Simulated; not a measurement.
System: disilanyl(ethynyl)silane, C$_{2}$H$_{8}$Si$_{3}$ (charge 0, singlet). SMILES: C#C[SiH2][SiH2][SiH3]
Structure (B3LYP-D3(BJ)/def2-TZVP minimum search):
```
Si
H 1 1.4850
H 1 1.4861 2 108.32
Si 1 2.3438 2 110.04 3 120.62
H 4 1.4814 1 109.87 2 55.97
H 4 1.4832 5 108.84 1 -119.99
H 4 1.4835 5 108.89 6 -118.27
Si 1 2.3446 2 109.38 3 -119.24
H 8 1.4814 1 112.33 2 51.15
H 8 1.4818 9 108.77 1 -122.22
C 8 1.8265 9 109.11 10 -118.48
C 11 1.2062 10 149.82 8 -174.09
H 12 1.0638 10 158.84 8 -176.19
```
Charge 0, spin multiplicity 1.


Wanted: enthalpy of formation at 298 K (from the atomisation energy, B3LYP-D3(BJ)/def2-TZVP harmonic zero-point and thermal terms from the program, and the atoms' enthalpies of formation in the G2/97 table, which holds older values for B and Si; no spin-orbit terms, and no core term in the frozen-core levels), in eV. Valence correlation only, unless marked. Open shells are spin-unrestricted. No spin-orbit coupling. Non-relativistic unless marked X2C. The coupled-cluster limit lacks core correlation, which all-electron functionals hold. CBS marks a two-point X^-3 extrapolation of the correlation energy; Hartree-Fock from the larger set. The bracket is a focal-point correction in the basis named.

| level | program | enthalpy of formation at 298 K (eV) | minus last row |
|---|---|---|---|
| BLYP-D3(BJ)/def2-TZVPD | unnamed code + dftd3 | 3.43 | 0.42 |
| r2SCAN-D3(BJ)/def2-TZVPD | unnamed code + dftd3 | 3.08 | 0.07 |
| B97M-V/def2-TZVPD | unnamed code | 2.90 | -0.11 |
| PBE0/6-31G* | unnamed code | 3.99 | 0.98 |
| BHLYP-D3(BJ)/def2-TZVPD | unnamed code + dftd3 | 3.81 | 0.80 |
| r2SCAN0-D4/def2-TZVPD | unnamed code + dftd4 | 3.56 | 0.55 |
| HSE06-D3(BJ)/def2-TZVPD | unnamed code + dftd3 | 3.32 | 0.31 |
| HSE06-D4/def2-TZVPD | unnamed code + dftd4 | 3.32 | 0.31 |
| CAM-B3LYP/def2-TZVPD | unnamed code | 3.38 | 0.37 |
| B2GP-PLYP/def2-TZVPD | unnamed code | 3.91 | 0.90 |
| PBE-QIDH/def2-TZVPD | unnamed code | 3.71 | 0.70 |
| RPA@PBE/cc-pV(T+d)Z | unnamed code | 6.21 | 3.20 |
| MP2/aug-cc-pV(D+d)Z | unnamed code | 6.14 | 3.13 |
| MP2/cc-pV(Q+d)Z | unnamed code | 3.38 | 0.37 |
| MP2/CBS(cc-pV(T+d)Z,cc-pV(Q+d)Z) | unnamed code | 2.88 | -0.13 |
| SCS-MP2/6-31G | unnamed code | 11.76 | 8.75 |
| CCSD/6-31G* | unnamed code | 8.47 | 5.46 |
| CCSD(T)/cc-pV(D+d)Z | unnamed code | 6.73 | 3.72 |
| X2C-CCSD(T)/cc-pVTZ-DK | unnamed code | 4.59 | 1.58 |
| RI-MP2/CBS(aug-cc-pV(T+d)Z,aug-cc-pV(Q+d)Z)+[CCSD(T)-MP2]/aug-cc-pV(D+d)Z | unnamed code | 3.13 | 0.12 |
| CCSD(T)/CBS(cc-pV(T+d)Z,cc-pV(Q+d)Z) | unnamed code | 3.01 | 0.00 |
